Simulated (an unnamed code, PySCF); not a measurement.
Molecule: C$_{6}$H$_{12}$, charge 0, multiplicity 1. SMILES: C=C(C)CCC
Geometry from a B3LYP-D3(BJ)/def2-TZVP (unnamed code) optimisation:
```xyz
18

C      2.6686    -0.0738    -0.6135
C      1.1755     0.2182    -0.7266
C      0.3894    -0.2751     0.4955
C     -1.0844     0.0318     0.4429
C     -1.6512     0.8776     1.2995
C     -1.8789    -0.6650    -0.6257
H      3.0978     0.4090     0.2676
H      3.2124     0.2862    -1.4888
H      2.8534    -1.1471    -0.5243
H      0.7824    -0.2492    -1.6330
H      1.0139     1.2943    -0.8384
H      0.5281    -1.3598     0.5829
H      0.8190     0.1697     1.3966
H     -2.7102     1.1023     1.2605
H     -1.0737     1.3727     2.0708
H     -2.9397    -0.4271    -0.5542
H     -1.7622    -1.7503    -0.5484
H     -1.5351    -0.3834    -1.6243
```
Charge 0, spin multiplicity 1.

PBE beside other levels, property by property. Correlated levels leave the core frozen unless marked. Open shells are spin-unrestricted. Spin-orbit coupling is left out. Non-relativistic. CBS(X,Y): correlation extrapolated as X^-3; Hartree-Fock from the larger set. The bracket is a focal-point correction in the basis named. Rows marked 298 K are enthalpies with B3LYP-D3(BJ) harmonic zero-point and thermal terms. Enthalpies of formation rest on the atoms' values in the G2/97 table (older ones for B and Si), with no core term in the frozen-core levels. Frequencies are from the unnamed code or PySCF. The coupled-cluster column (unnamed code) is a level with limits of its own: (a) RI-MP2/CBS(cc-pVTZ,cc-pVQZ)+[CCSD(T)-MP2]/cc-pVTZ; (b) CCSD(T)/CBS(cc-pVTZ,cc-pVQZ).

```tsv
property	PBE/def2-TZVPD (unnamed code)	r2SCAN/def2-TZVPD (unnamed code)	CAM-B3LYP/def2-TZVPD (unnamed code)	CCSD(T)/cc-pVDZ (unnamed code)	coupled cluster	measured
C-H bond dissociation enthalpy, 298 K, to C=C(C)C[CH]C + H atom (kcal/mol)	93.1	92.1	96.2	95.1	99.6 (a)	-
enthalpy of formation at 298 K by atomisation (kcal/mol)	-34.7	-10.8	-11.1	102.3	-9.1 (b)	-14.2
C-H bond dissociation enthalpy, 298 K, to [CH2]CCC(=C)C + H atom (kcal/mol)	97.4	96.0	99.8	97.9	102.4 (a)	-
```

Measured values: CRC Handbook, as tabulated in the package chemicals; they hold spin-orbit effects, and any other conformers, which all levels lack, and core correlation, which the frozen-core levels lack. This is an older compilation, not checked against later work.

As the rows show:
- C-H bond dissociation enthalpy, 298 K, to C=C(C)C[CH]C + H atom: PBE lies 6.5 kcal/mol below coupled cluster.
- enthalpy of formation at 298 K by atomisation: PBE lies 20.5 kcal/mol below the measured value.
- C-H bond dissociation enthalpy, 298 K, to [CH2]CCC(=C)C + H atom: PBE lies 5.0 kcal/mol below coupled cluster.
